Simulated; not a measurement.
## Smallest direct gap on the k points sampled of 1T (CdI2-type) HfSe₂ at several levels of theory

No measured value is used here.

```
level (code)                   value (eV)  cell (Å³/atom)
-----------------------------  ----------  --------------
LDA+SOC                     1.06           24.98
BLYP                        1.41           24.98
PBE+SOC               (withheld)           28.82
PBEsol+SOC            (withheld)           24.98
RPBE                        1.49           24.98
r²SCAN+SOC            (withheld)           24.98
B3LYP (VWN-RPA form)        2.57           24.98
HSE06+SOC             (withheld)           24.98
PBE0                        2.89           24.98
r²SCAN0                     3.13           24.98
r²SCANh                     2.28           24.98
Hartree–Fock                8.16           24.98
```

**Question.** Some entries are withheld; supply them.

**Answer.** 
- PBE+SOC, value (eV): 1.23
- PBEsol+SOC, value (eV): 1.13
- r²SCAN+SOC, value (eV): 1.52
- HSE06+SOC, value (eV): 1.97

At these levels the smallest gap is indirect and lower: LDA+SOC 0.16, BLYP 0.50, PBE+SOC 0.38, PBEsol+SOC 0.21, RPBE 0.51, r²SCAN+SOC 0.62, B3LYP (VWN-RPA form) 1.56, HSE06+SOC 0.94, PBE0 1.77, r²SCAN0 2.01, r²SCANh 1.25, Hartree–Fock 6.72 eV. Computed values are for a static lattice. Levels without +SOC have no spin–orbit coupling; where heavier elements are present it shifts gaps, mostly down, and can invert bands.  PBE+SOC: for a layered or molecular solid the relaxed cell lies over 5 % above the published volume, where the minimum can be shallow. PBE+SOC: the cell comes from a level without a dispersion term, which matters for the spacing of layers, chains or molecules. PBE+SOC is at the level's own equilibrium cell; all other levels share one published cell, with atoms relaxed with PBEsol. Cutoffs and k meshes differ between the levels. The program's density-functional and Hartree–Fock values are scalar-relativistic unless marked +SOC, with PAW data made under PBE.
